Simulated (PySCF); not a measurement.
Gas-phase reaction: C₄H₈ (1-butene) + 4 H₂ = 4 CH₄

Energies from PySCF, thermal terms from the rigid-rotor harmonic-oscillator model, ideal gas at 1 bar. 'Table' is the NASA 1993 thermochemical table (part measured, part estimated). S°(298 K) at PBE0/def2-TZVP differs from the NASA 1993 table for C₄H₈ (1-butene) (-15 J/mol/K); whether the harmonic model or the table's entry is off was not settled. † marks an energy on the PBE0/def2-TZVP geometry and frequencies; other levels use their own. MP2 freezes the core. 6-31G* has spherical d functions here. All species are closed-shell singlets. MP2 isn't extrapolated to the basis-set limit; its ΔH°(298 K) is -311.5 kJ in def2-SVP and -299.1 kJ in def2-TZVPP. The harmonic model lacks anharmonicity and excited electronic states, which grow with temperature; levels with a mode under 35 cm⁻¹ are left out. Internal rotation in C₄H₈ (1-butene) is treated as a harmonic vibration of one conformer, which makes the entropy rough.

```json
[
 {"level": "table", "ΔH°(298 K), kJ": "-297.9", "minus table": "-", "ΔG°(2500 K), kJ": "39.0"},
 {"level": "BLYP/def2-TZVP†", "ΔH°(298 K), kJ": "-299.7", "minus table": "-1.8", "ΔG°(2500 K), kJ": "19.5"},
 {"level": "HF/6-31G*", "ΔH°(298 K), kJ": "-366.6", "minus table": "-68.7", "ΔG°(2500 K), kJ": "-46.5"},
 {"level": "HF/def2-TZVP†", "ΔH°(298 K), kJ": "-345.1", "minus table": "-47.2", "ΔG°(2500 K), kJ": "-25.9"},
 {"level": "MP2/def2-TZVPP†", "ΔH°(298 K), kJ": "-299.1", "minus table": "-1.2", "ΔG°(2500 K), kJ": "20.1"},
 {"level": "PBE0/def2-QZVP†", "ΔH°(298 K), kJ": "-327.6", "minus table": "-29.7", "ΔG°(2500 K), kJ": "-8.4"}
]
```
